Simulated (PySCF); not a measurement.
# Solver options tried on LiMg⁻

Aim: find out which solver settings change the answer for LiMg⁻.

The runs use PySCF 2.14.0; method and basis as typed in the scripts.

2 further runs of the same task are left out: 2 that didn't finish.

### Step 1. The starting structure

LiMg⁻: 2 atoms, charge -1, spin multiplicity 1.

No contacts short enough for the rule that draws bonds.

### Step 2. Base script

input.py reads:

```python
from pyscf import gto, scf, cc

mol = gto.M(
    atom='Li 0 0 0; Mg 0 0 3.151',
    basis='x2c-svpall',
    charge=-1,
    spin=0,
    verbose=4,
)
mf = scf.RHF(mol)
mf = mf.sfx2c1e()
mf.kernel()
mycc = cc.CCSD(mf)
mycc.kernel()
mf.dip_moment()
print('orbital energies (hartree):', mf.mo_energy[..., max(0, mol.nelec[1]-3):mol.nelec[0]+3].round(4))
```

Command:

```bash
> OMP_NUM_THREADS=1 python input.py
```

Its log is not repeated here.

Base result: E(SCF) = -207.251724 Eh, 9 cycles, E(CCSD) − E(SCF) = -0.07383 Eh.

The bond length is a typed value, not an optimised one. The dipole of an ion depends on the origin.

### Step 3. Cycle limit 200

Variant 1 changes cycle limit: 50 → 200.

input.py, as its differences from that of step 2:

```diff
@@ -11,2 +11,3 @@
 mf = mf.sfx2c1e()
+mf.max_cycle = 200
 mf.kernel()
```

Command:

```bash
> OMP_NUM_THREADS=1 python input.py
```

What it wrote (excerpt; [...] marks lines left out):

```text
[lines on the frontier levels of each cycle are left out]
PySCF version 2.14.0

[INPUT] verbose = 4
[INPUT] num. atoms = 2
[INPUT] num. electrons = 16
[INPUT] charge = -1
[INPUT] spin (= nelec alpha-beta = 2S) = 0
[INPUT] symmetry False subgroup None
[INPUT] Mole.unit = angstrom
[INPUT] Symbol           X                Y                Z      unit          X                Y                Z       unit  Magmom
[INPUT]  1 Li     0.000000000000   0.000000000000   0.000000000000 AA    0.000000000000   0.000000000000   0.000000000000 Bohr   0.0
[INPUT]  2 Mg     0.000000000000   0.000000000000   3.151000000000 AA    0.000000000000   0.000000000000   5.954527018505 Bohr   0.0

nuclear repulsion = 6.04582024535703
number of shells = 5
number of NR pGTOs = 52
number of NR cGTOs = 27
basis = x2c-svpall
ecp = {}

******** <class 'pyscf.x2c.sfx2c1e.sfX2C1eRHF'> ********
method = sfX2C1eRHF
initial guess = minao
damping factor = 0
level_shift factor = 0
DIIS = <class 'pyscf.scf.diis.CDIIS'>
diis_start_cycle = 1
diis_space = 8
diis_damp = 0
SCF conv_tol = 1e-09
SCF conv_tol_grad = None
SCF max_cycles = 200
direct_scf = True
direct_scf_tol = 1e-13

******** <class 'pyscf.x2c.sfx2c1e.SpinFreeX2CHelper'> ********
approx = 1e
xuncontract = 1
Set gradient conv threshold to 3.16228e-05
Initial guess from minao.
init E= -207.247997958701
cycle= 1 E= -207.239427441139  delta_E= 0.00857  |g|= 0.0701  |ddm|= 1.51
cycle= 2 E= -207.250624447271  delta_E= -0.0112  |g|= 0.0213  |ddm|= 0.914
cycle= 3 E= -207.251562514731  delta_E= -0.000938  |g|= 0.00804  |ddm|= 0.269
cycle= 4 E= -207.251712614696  delta_E= -0.00015  |g|= 0.00191  |ddm|= 0.102
cycle= 5 E= -207.251722930572  delta_E= -1.03e-05  |g|= 0.000429  |ddm|= 0.0268
cycle= 6 E= -207.251723650879  delta_E= -7.2e-07  |g|= 0.000147  |ddm|= 0.00837
cycle= 7 E= -207.251723744694  delta_E= -9.38e-08  |g|= 2.38e-05  |ddm|= 0.00403
cycle= 8 E= -207.251723746589  delta_E= -1.9e-09  |g|= 6.35e-06  |ddm|= 0.000497
cycle= 9 E= -207.25172374671  delta_E= -1.21e-10  |g|= 8.58e-07  |ddm|= 0.000117
Extra cycle  E= -207.251723746711  delta_E= -1.14e-12  |g|= 3.85e-07  |ddm|= 8.23e-06
converged SCF energy = -207.251723746711

******** <class 'pyscf.cc.ccsd.CCSD'> ********
CC2 = 0
CCSD nocc = 8, nmo = 27
max_cycle = 50
direct = 0
conv_tol = 1e-07
conv_tol_normt = 1e-05
diis_space = 6
diis_start_cycle = 0
diis_start_energy_diff = 1e+09
Init t2, MP2 energy = -207.302430909066  E_corr(MP2) -0.0507071623544506
Init E_corr(CCSD) = -0.0507071623546392
cycle = 1  E_corr(CCSD) = -0.0634548262650596  dE = -0.0127476639  norm(t1,t2) = 0.091607
cycle = 2  E_corr(CCSD) = -0.0685258646773475  dE = -0.00507103841  norm(t1,t2) = 0.0503529
cycle = 3  E_corr(CCSD) = -0.0737288209190628  dE = -0.00520295624  norm(t1,t2) = 0.0305733
cycle = 4  E_corr(CCSD) = -0.073775762814738  dE = -4.69418957e-05  norm(t1,t2) = 0.00716893
cycle = 5  E_corr(CCSD) = -0.0738446886296216  dE = -6.89258149e-05  norm(t1,t2) = 0.00270087
cycle = 6  E_corr(CCSD) = -0.0738673359939697  dE = -2.26473643e-05  norm(t1,t2) = 0.00117782
cycle = 7  E_corr(CCSD) = -0.0738234164535305  dE = 4.39195404e-05  norm(t1,t2) = 0.000333637
cycle = 8  E_corr(CCSD) = -0.073834593414473  dE = -1.11769609e-05  norm(t1,t2) = 0.00012343
cycle = 9  E_corr(CCSD) = -0.0738341081462369  dE = 4.85268236e-07  norm(t1,t2) = 3.52439e-05
cycle = 10  E_corr(CCSD) = -0.0738336934409252  dE = 4.14705312e-07  norm(t1,t2) = 1.72935e-05
cycle = 11  E_corr(CCSD) = -0.0738335211572211  dE = 1.72283704e-07  norm(t1,t2) = 6.15243e-06
cycle = 12  E_corr(CCSD) = -0.0738335741807829  dE = -5.30235618e-08  norm(t1,t2) = 2.59299e-06
CCSD converged
E(CCSD) = -207.325557320892  E_corr = -0.07383357418078287
Dipole moment(X, Y, Z, Debye):  0.00000,  0.00000, -4.25567
orbital energies (hartree): [-2.1496 -0.132  -0.0042  0.1595  0.174   0.174 ]
```

It took 1.5 s on 1 thread of Intel Xeon Platinum 8259CL at 2.50GHz, shared host.

This run: E(SCF) = -207.251724 Eh (no change), 9 cycles, E(CCSD) − E(SCF) = -0.07383 Eh.

### Step 4. Convergence threshold 1e-16 hartree

Variant 2 changes convergence threshold: default → 1e-16 hartree.

input.py, as its differences from that of step 2:

```diff
@@ -11,2 +11,3 @@
 mf = mf.sfx2c1e()
+mf.conv_tol = 1e-16
 mf.kernel()
```

Command:

```bash
> OMP_NUM_THREADS=1 python input.py
```

What it wrote:

```text
[... 29 set-up lines left out, the same as in an earlier log ...]
SCF conv_tol = 1e-16
[... 1 set-up line left out, the same as in an earlier log ...]
SCF max_cycles = 50
[... 6 set-up lines left out, the same as in an earlier log ...]
Set gradient conv threshold to 1e-08
[... 1 set-up line left out, the same as in an earlier log ...]
init E= -207.247997958701
  HOMO = -0.0589573726953908  LUMO = 0.0433717299767618  gap/eV = 2.78452
cycle= 1 E= -207.239427441139  delta_E= 0.00857  |g|= 0.0701  |ddm|= 1.51
  HOMO = 0.0133892960199971  LUMO = 0.173123489844672  gap/eV = 4.34659
cycle= 2 E= -207.250624447271  delta_E= -0.0112  |g|= 0.0213  |ddm|= 0.914
  HOMO = -0.00370780855352881  LUMO = 0.161481443217125  gap/eV = 4.49503
cycle= 3 E= -207.251562514731  delta_E= -0.000938  |g|= 0.00804  |ddm|= 0.269
  HOMO = -0.00444150950017252  LUMO = 0.159349850752854  gap/eV = 4.45699
cycle= 4 E= -207.251712614696  delta_E= -0.00015  |g|= 0.00191  |ddm|= 0.102
  HOMO = -0.00424037365348828  LUMO = 0.159472801822204  gap/eV = 4.45486
cycle= 5 E= -207.251722930572  delta_E= -1.03e-05  |g|= 0.000429  |ddm|= 0.0268
  HOMO = -0.00424149653539874  LUMO = 0.159449214889826  gap/eV = 4.45425
cycle= 6 E= -207.251723650879  delta_E= -7.2e-07  |g|= 0.000147  |ddm|= 0.00837
  HOMO = -0.00423035142472483  LUMO = 0.159472346408543  gap/eV = 4.45458
cycle= 7 E= -207.251723744694  delta_E= -9.38e-08  |g|= 2.38e-05  |ddm|= 0.00403
  HOMO = -0.00423177226229621  LUMO = 0.159475762627265  gap/eV = 4.45471
cycle= 8 E= -207.251723746589  delta_E= -1.9e-09  |g|= 6.35e-06  |ddm|= 0.000497
  HOMO = -0.00423280175668905  LUMO = 0.159477227630872  gap/eV = 4.45478
cycle= 9 E= -207.25172374671  delta_E= -1.21e-10  |g|= 8.58e-07  |ddm|= 0.000117
  HOMO = -0.00423280675680293  LUMO = 0.159477508490676  gap/eV = 4.45478
cycle= 10 E= -207.251723746712  delta_E= -1.51e-12  |g|= 1.38e-07  |ddm|= 1.23e-05
  HOMO = -0.00423282279186132  LUMO = 0.159477518898987  gap/eV = 4.45479
cycle= 11 E= -207.251723746712  delta_E= -1.99e-13  |g|= 2e-08  |ddm|= 2.83e-06
  HOMO = -0.0042328256310149  LUMO = 0.159477516843513  gap/eV = 4.45479
cycle= 12 E= -207.251723746712  delta_E= 8.53e-14  |g|= 1.08e-08  |ddm|= 2.61e-07
  HOMO = -0.00423282611183406  LUMO = 0.159477516377536  gap/eV = 4.45479
cycle= 13 E= -207.251723746712  delta_E= 2.84e-14  |g|= 9.19e-09  |ddm|= 5.11e-08
  HOMO = -0.00423282627408095  LUMO = 0.159477516225893  gap/eV = 4.45479
cycle= 14 E= -207.251723746712  delta_E= 1.14e-13  |g|= 9.08e-09  |ddm|= 2.75e-08
  HOMO = -0.00423282603313346  LUMO = 0.159477516516977  gap/eV = 4.45479
cycle= 15 E= -207.251723746712  delta_E= -1.14e-13  |g|= 8.62e-09  |ddm|= 5.27e-08
  HOMO = -0.00423282608183073  LUMO = 0.159477516485499  gap/eV = 4.45479
cycle= 16 E= -207.251723746712  delta_E= -2.84e-14  |g|= 7.4e-09  |ddm|= 5.28e-08
  HOMO = -0.00423282668535141  LUMO = 0.159477516046668  gap/eV = 4.45479
cycle= 17 E= -207.251723746712  delta_E= 2.84e-14  |g|= 3.72e-09  |ddm|= 1.31e-07
  HOMO = -0.00423282672401681  LUMO = 0.159477516667099  gap/eV = 4.45479
cycle= 18 E= -207.251723746712  delta_E=    0  |g|= 3.79e-09  |ddm|= 3.97e-08
  HOMO = -0.00423282672830394  LUMO = 0.159477516999533  gap/eV = 4.45479
Extra cycle  E= -207.251723746712  delta_E= -5.68e-14  |g|= 1.82e-09  |ddm|= 5.17e-08
converged SCF energy = -207.251723746712

******** <class 'pyscf.cc.ccsd.CCSD'> ********
CC2 = 0
CCSD nocc = 8, nmo = 27
max_cycle = 50
direct = 0
conv_tol = 1e-07
conv_tol_normt = 1e-05
diis_space = 6
diis_start_cycle = 0
diis_start_energy_diff = 1e+09
Init t2, MP2 energy = -207.30243090825  E_corr(MP2) -0.0507071615382529
Init E_corr(CCSD) = -0.0507071615382527
cycle = 1  E_corr(CCSD) = -0.0634548306341987  dE = -0.0127476691  norm(t1,t2) = 0.091607
cycle = 2  E_corr(CCSD) = -0.0685258681017282  dE = -0.00507103747  norm(t1,t2) = 0.0503528
cycle = 3  E_corr(CCSD) = -0.0737288216424371  dE = -0.00520295354  norm(t1,t2) = 0.0305732
cycle = 4  E_corr(CCSD) = -0.0737757641138003  dE = -4.69424714e-05  norm(t1,t2) = 0.00716893
cycle = 5  E_corr(CCSD) = -0.0738446904463663  dE = -6.89263326e-05  norm(t1,t2) = 0.00270087
cycle = 6  E_corr(CCSD) = -0.0738673373516953  dE = -2.26469053e-05  norm(t1,t2) = 0.00117782
cycle = 7  E_corr(CCSD) = -0.0738234179630795  dE = 4.39193886e-05  norm(t1,t2) = 0.000333637
cycle = 8  E_corr(CCSD) = -0.0738345949358234  dE = -1.11769727e-05  norm(t1,t2) = 0.000123431
cycle = 9  E_corr(CCSD) = -0.0738341096710903  dE = 4.85264733e-07  norm(t1,t2) = 3.52441e-05
cycle = 10  E_corr(CCSD) = -0.0738336949705277  dE = 4.14700563e-07  norm(t1,t2) = 1.72936e-05
cycle = 11  E_corr(CCSD) = -0.0738335226815072  dE = 1.72289021e-07  norm(t1,t2) = 6.1525e-06
cycle = 12  E_corr(CCSD) = -0.0738335757064104  dE = -5.30249032e-08  norm(t1,t2) = 2.59301e-06
CCSD converged
E(CCSD) = -207.3255573224181  E_corr = -0.07383357570641037
Dipole moment(X, Y, Z, Debye):  0.00000,  0.00000, -4.25570
orbital energies (hartree): [-2.1496 -0.132  -0.0042  0.1595  0.174   0.174 ]
```

It took 1.5 s on 1 thread of Intel Xeon Platinum 8259CL at 2.50GHz, shared host.

Result: E(SCF) = -207.251724 Eh (no change), 18 cycles, E(CCSD) − E(SCF) = -0.07383 Eh.

### Step 5. Second-order solver on

Variant 3 changes second-order solver: off → on.

input.py, as its differences from that of step 2:

```diff
@@ -11,2 +11,3 @@
 mf = mf.sfx2c1e()
+mf = mf.newton()
 mf.kernel()
```

Command:

```bash
> OMP_NUM_THREADS=1 python input.py
```

What it wrote:

```text
[... 20 set-up lines left out, the same as in an earlier log ...]
******** <class 'pyscf.soscf.newton_ah.SecondOrdersfX2C1eRHF'> ********
method = SecondOrdersfX2C1eRHF
[... 16 set-up lines left out, the same as in an earlier log ...]
******** <class 'pyscf.x2c.sfx2c1e.sfX2C1eRHF'> Newton solver flags ********
SCF tol = 1e-09
conv_tol_grad = None
max. SCF cycles = 50
[... 2 set-up lines left out, the same as in an earlier log ...]
max_cycle_inner = 12
max_stepsize = 0.05
ah_start_tol = 1e+09
ah_level_shift = 0
ah_conv_tol = 1e-12
ah_lindep = 1e-14
ah_start_cycle = 1
ah_max_cycle = 40
ah_grad_trust_region = 2.5
kf_interval = 4
kf_trust_region = 5
canonicalization = True
Set conv_tol_grad to 3.16228e-05
[... 1 set-up line left out, the same as in an earlier log ...]
  HOMO = -0.0589573726953908  LUMO = 0.0433717299767618  gap/eV = 2.78452
Initial guess E= -207.239427441139  |g|= 0.0700693
macro= 0  E= -207.251723655528  delta_E= -0.0122962  |g|= 0.000827815  4 KF 13 JK
macro= 1  E= -207.251723746689  delta_E= -9.11603e-08  |g|= 2.3725e-05  2 KF 6 JK
macro= 2  E= -207.251723746689  delta_E= 8.52651e-14  |g|= 1.00594e-05  1 KF 2 JK
Canonicalize SCF orbitals
macro X = 3  E=-207.251723746689  |g|= 1.00594e-05  total 8 KF 25 JK
converged SCF energy = -207.251723746689

******** <class 'pyscf.cc.ccsd.CCSD'> ********
CC2 = 0
CCSD nocc = 8, nmo = 27
max_cycle = 50
direct = 0
conv_tol = 1e-07
conv_tol_normt = 1e-05
diis_space = 6
diis_start_cycle = 0
diis_start_energy_diff = 1e+09
Init t2, MP2 energy = -207.30243096116  E_corr(MP2) -0.0507072144716379
Init E_corr(CCSD) = -0.0507072144855807
cycle = 1  E_corr(CCSD) = -0.063454889297761  dE = -0.0127476748  norm(t1,t2) = 0.0916065
cycle = 2  E_corr(CCSD) = -0.0685259170193687  dE = -0.00507102772  norm(t1,t2) = 0.0503524
cycle = 3  E_corr(CCSD) = -0.0737288280384272  dE = -0.00520291102  norm(t1,t2) = 0.0305729
cycle = 4  E_corr(CCSD) = -0.0737757766296373  dE = -4.69485912e-05  norm(t1,t2) = 0.00716891
cycle = 5  E_corr(CCSD) = -0.0738447014807454  dE = -6.89248511e-05  norm(t1,t2) = 0.00270082
cycle = 6  E_corr(CCSD) = -0.0738673452101247  dE = -2.26437294e-05  norm(t1,t2) = 0.0011778
cycle = 7  E_corr(CCSD) = -0.0738234272730841  dE = 4.3917937e-05  norm(t1,t2) = 0.000333632
cycle = 8  E_corr(CCSD) = -0.0738346040801444  dE = -1.11768071e-05  norm(t1,t2) = 0.00012343
cycle = 9  E_corr(CCSD) = -0.0738341188679758  dE = 4.85212169e-07  norm(t1,t2) = 3.52448e-05
cycle = 10  E_corr(CCSD) = -0.0738337041757819  dE = 4.14692194e-07  norm(t1,t2) = 1.72941e-05
cycle = 11  E_corr(CCSD) = -0.0738335318600394  dE = 1.72315743e-07  norm(t1,t2) = 6.15282e-06
cycle = 12  E_corr(CCSD) = -0.073833584891918  dE = -5.30318786e-08  norm(t1,t2) = 2.59307e-06
CCSD converged
E(CCSD) = -207.3255573315806  E_corr = -0.07383358489191796
Dipole moment(X, Y, Z, Debye):  0.00000,  0.00000, -4.25590
orbital energies (hartree): [-2.1496 -0.132  -0.0042  0.1595  0.174   0.174 ]
```

Run time: 1.5 s. Hardware: 1 thread of Intel Xeon Platinum 8259CL at 2.50GHz, shared host.

Outcome: E(SCF) = -207.251724 Eh (no change), 3 macro-iterations, E(CCSD) − E(SCF) = -0.07383 Eh.

### Step 6. DIIS space 20

Variant 4 changes DIIS space: default → 20.

input.py, as its differences from that of step 2:

```diff
@@ -11,2 +11,3 @@
 mf = mf.sfx2c1e()
+mf.diis_space = 20
 mf.kernel()
```

Command:

```bash
> OMP_NUM_THREADS=1 python input.py
```

What it wrote (excerpt; [...] marks lines left out):

```text
[lines on the frontier levels of each cycle are left out]
[... 27 set-up lines left out, the same as in an earlier log ...]
diis_space = 20
[... 12 set-up lines left out, the same as in an earlier log ...]
init E= -207.247997958701
cycle= 1 E= -207.239427441139  delta_E= 0.00857  |g|= 0.0701  |ddm|= 1.51
cycle= 2 E= -207.250624447271  delta_E= -0.0112  |g|= 0.0213  |ddm|= 0.914
cycle= 3 E= -207.251562514731  delta_E= -0.000938  |g|= 0.00804  |ddm|= 0.269
cycle= 4 E= -207.251712614696  delta_E= -0.00015  |g|= 0.00191  |ddm|= 0.102
cycle= 5 E= -207.251722930572  delta_E= -1.03e-05  |g|= 0.000429  |ddm|= 0.0268
cycle= 6 E= -207.251723650879  delta_E= -7.2e-07  |g|= 0.000147  |ddm|= 0.00837
cycle= 7 E= -207.251723744694  delta_E= -9.38e-08  |g|= 2.38e-05  |ddm|= 0.00403
cycle= 8 E= -207.251723746589  delta_E= -1.9e-09  |g|= 6.35e-06  |ddm|= 0.000497
cycle= 9 E= -207.25172374671  delta_E= -1.21e-10  |g|= 8.58e-07  |ddm|= 0.000117
Extra cycle  E= -207.251723746711  delta_E= -1.14e-12  |g|= 3.85e-07  |ddm|= 8.23e-06
converged SCF energy = -207.251723746711

******** <class 'pyscf.cc.ccsd.CCSD'> ********
CC2 = 0
CCSD nocc = 8, nmo = 27
max_cycle = 50
direct = 0
conv_tol = 1e-07
conv_tol_normt = 1e-05
diis_space = 6
diis_start_cycle = 0
diis_start_energy_diff = 1e+09
Init t2, MP2 energy = -207.302430909066  E_corr(MP2) -0.0507071623544506
Init E_corr(CCSD) = -0.0507071623546392
cycle = 1  E_corr(CCSD) = -0.0634548262650596  dE = -0.0127476639  norm(t1,t2) = 0.091607
cycle = 2  E_corr(CCSD) = -0.0685258646773475  dE = -0.00507103841  norm(t1,t2) = 0.0503529
cycle = 3  E_corr(CCSD) = -0.0737288209190628  dE = -0.00520295624  norm(t1,t2) = 0.0305733
cycle = 4  E_corr(CCSD) = -0.073775762814738  dE = -4.69418957e-05  norm(t1,t2) = 0.00716893
cycle = 5  E_corr(CCSD) = -0.0738446886296216  dE = -6.89258149e-05  norm(t1,t2) = 0.00270087
cycle = 6  E_corr(CCSD) = -0.0738673359939697  dE = -2.26473643e-05  norm(t1,t2) = 0.00117782
cycle = 7  E_corr(CCSD) = -0.0738234164535305  dE = 4.39195404e-05  norm(t1,t2) = 0.000333637
cycle = 8  E_corr(CCSD) = -0.073834593414473  dE = -1.11769609e-05  norm(t1,t2) = 0.00012343
cycle = 9  E_corr(CCSD) = -0.0738341081462369  dE = 4.85268236e-07  norm(t1,t2) = 3.52439e-05
cycle = 10  E_corr(CCSD) = -0.0738336934409252  dE = 4.14705312e-07  norm(t1,t2) = 1.72935e-05
cycle = 11  E_corr(CCSD) = -0.0738335211572211  dE = 1.72283704e-07  norm(t1,t2) = 6.15243e-06
cycle = 12  E_corr(CCSD) = -0.0738335741807829  dE = -5.30235618e-08  norm(t1,t2) = 2.59299e-06
CCSD converged
E(CCSD) = -207.325557320892  E_corr = -0.07383357418078287
Dipole moment(X, Y, Z, Debye):  0.00000,  0.00000, -4.25567
orbital energies (hartree): [-2.1496 -0.132  -0.0042  0.1595  0.174   0.174 ]
```

Run time: 1.7 s. Hardware: 1 thread of Intel Xeon Platinum 8259CL at 2.50GHz, shared host.

Result: E(SCF) = -207.251724 Eh (no change), 9 cycles, E(CCSD) − E(SCF) = -0.07383 Eh.

### Step 7. All runs together

```tsv
run	E(SCF) (hartree)	from base (eV)	cycles	gap (eV)	after the SCF
base	-207.251724	0	9	4.45	CCSD correlation -2.009 eV
cycle limit 200	-207.251724	0.0000	9	4.45	CCSD correlation -2.009 eV
convergence threshold 1e-16 hartree	-207.251724	0.0000	18	4.45	CCSD correlation -2.009 eV
second-order solver on	-207.251724	0.0000	3 macro	4.45	CCSD correlation -2.009 eV
DIIS space 20	-207.251724	0.0000	9	4.45	CCSD correlation -2.009 eV
```

Wall time on 1 thread of Intel Xeon Platinum 8259CL at 2.50GHz, shared host, start-up included: base 1.5 s; cycle limit 200 1.5 s; convergence threshold 1e-16 hartree 1.5 s; second-order solver on 1.5 s; DIIS space 20 1.7 s.

Distance from each run's final energy (log10 hartree) by cycle:

```tsv
run	cycle 1	cycle 2	cycle 3	cycle 5	cycle 8	cycle 12
base	-1.9	-3.0	-3.8	-6.1	-9.9	done
cycle limit 200	-1.9	-3.0	-3.8	-6.1	-9.9	done
convergence threshold 1e-16 hartree	-1.9	-3.0	-3.8	-6.1	-9.9	< -11
second-order solver on	-7.0	< -11	< -11	done	done	done
DIIS space 20	-1.9	-3.0	-3.8	-6.1	-9.9	done
```

In words: The SCF energy stays the same, to the digits that matter, with cycle limit 200 or convergence threshold 1e-16 hartree or second-order solver on or DIIS space 20. With cycle limit 200, DIIS space 20 the path hardly changes: 9 cycles against 9. The cycles with DIIS space 20 repeat those of the base digit for digit, so the setting never acted.
